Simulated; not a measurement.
System: spinel ZnGa2O4. Method: PBE-D4 (PAW).

Settings: plane-wave cutoff 520 eV, 8×8×8 k mesh, Fermi–Dirac smearing 0.01 eV, scalar-relativistic PAW data made under PBE.

Properties against volume:

Shape and atoms are relaxed at each volume.

| V (Å³/atom) | P (GPa) | direct gap at Γ (eV) | smallest gap on the k mesh (eV) |
|---|---|---|---|
| 10.081 | 8.01 | 2.971 | 2.780 |
| 10.291 | 3.77 | 2.824 | 2.637 |
| 10.501 | -0.02 | 2.683 | 2.500 |
| 10.711 | -3.42 | 2.545 | 2.365 |
| 10.921 | -6.46 | 2.412 | 2.236 |

The fundamental gap (2.50 eV at the equilibrium volume, with added k points) lies elsewhere than Γ–Γ.

Note: the bulk modulus comes from volumes at which shape and atoms were relaxed.

Spin–orbit coupling is not included.
